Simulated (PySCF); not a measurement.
Species: C4H11N.
Numbering: `[CH3:1][CH2:2][CH2:3][NH:4][CH3:5]` (hydrogens: H6, H7, H8 on C1; H9, H10 on C2; H11, H12 on C3; H13 on N4; H14, H15, H16 on C5)

The geometry is computed with GFN2-xTB (gas phase).

Give the optimised bond lengths and angles.

```csv
bond,length (bohr)
C1–C2,2.878
C2–C3,2.883
C3–N4,2.742
N4–C5,2.734
"C1–H6, C1–H7, C1–H8",2.055
"C2–H9, C2–H10",2.063
C3–H11,2.070
C3–H12,2.091
N4–H13,1.921
C5–H14,2.082
"C5–H15, C5–H16",2.059
```

Bonds in one row agree within 0.02 bohr and their mean is given. A selection of angles:
```csv
angle,degrees
C2–C1–H6,110.6
C2–C1–H7,110.5
H6–C1–H7,108.4
C1–C2–C3,111.8
C1–C2–H9,109.6
C3–C2–H9,109.2
C3–C2–H10,108.5
H9–C2–H10,107.7
C2–C3–N4,110.6
C2–C3–H11,109.6
N4–C3–H11,107.3
N4–C3–H12,112.3
H11–C3–H12,107.5
C3–N4–C5,113.0
C3–N4–H13,109.3
C5–N4–H13,109.6
N4–C5–H14,113.5
N4–C5–H15,109.0
H14–C5–H15,108.8
H14–C5–H16,108.1
```

Dihedral angles: C1–C2–C3–N4 174° (antiperiplanar); C2–C3–N4–C5 178° (antiperiplanar). The mirror-image conformer, all signs reversed, is as good.

Of the pairs four or more bonds apart, H9···H13 is among the closest relative to their van der Waals radii: 2.46 Å, 102 % of the sum of Bondi's values. N4 (secondary amine nitrogen) is pyramidal (angles 113.0°, 109.6° and 109.3°, sum 331.9°, 0.40 Å off the plane of its three neighbours).

Whether it is a minimum is left open (no frequencies). The numbers are those of one conformer.

Timing: the PBE0/pcSseg-1 NMR shielding run behind this (16 atoms in its input) needed 14 s of wall time on one thread of Intel Xeon at 2.3 GHz, with a peak memory of 0.76 GiB. The host was shared with other jobs, which can slow a run.
